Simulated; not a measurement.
C3H8S, SMILES `CC(C)S`. Total charge 0; spin multiplicity 1.

```xyz
12

C    -0.4786    1.0911   -0.5917
C    -0.4302   -0.3302   -0.0616
C     0.9758   -0.9014   -0.0704
S    -1.2098   -0.4700    1.5794
H    -1.4983    1.4774   -0.5994
H     0.1294    1.7540    0.0304
H    -0.0813    1.1326   -1.6106
H    -1.0764   -0.9634   -0.6789
H     1.3897   -0.8824   -1.0835
H     1.6352   -0.3089    0.5701
H     0.9889   -1.9298    0.2919
H    -0.3443    0.3309    2.2245
```

Q: What are the harmonic wavenumbers in cm⁻¹ at PBE0-D4/def2-TZVP (finite differences of forces, unscaled)? (Estimate.)

A: The calculation gave: 195, 240, 265, 328, 336, 404, 635, 869, 915, 931, 960, 1111, 1149, 1193, 1300, 1331, 1394, 1411, 1473, 1476, 1488, 1494, 2695, 3039, 3043, 3058, 3106, 3113, 3140, 3142.

Q: Is this a minimum?

A: Yes, all 30 modes are real.

Q: Give the ideal-gas thermochemistry at 298.15 K and 1 bar (rigid rotor, harmonic oscillator; point group Cs, symmetry number 1).

A: Zero-point energy 270.6 kJ/mol; H(298) − E = 288.5 kJ/mol; entropy 312.4 J/(mol·K), of which translation 162.9, rotation 106.5, vibration 43.0; G(298) − E = 195.4 kJ/mol.

Q: And at 400, 500, 600, 800 and 1000 K?

A: 
| T (K) | H − E (kJ/mol) | S (J/mol/K) | G − E (kJ/mol) |
| --- | --- | --- | --- |
| 400 | 299.2 | 343.1 | 162.0 |
| 500 | 311.9 | 371.3 | 126.3 |
| 600 | 326.5 | 397.8 | 87.8 |
| 800 | 360.2 | 446.1 | 3.3 |
| 1000 | 398.8 | 489.0 | -90.3 |

Wall times of runs on this molecule (12 atoms): PBE0-D4/def2-TZVP relaxation, 10 s; PBE0-D4/def2-TZVP vibrational analysis, 93 s. They ran on 4 threads (processor not recorded). The program was a development build.
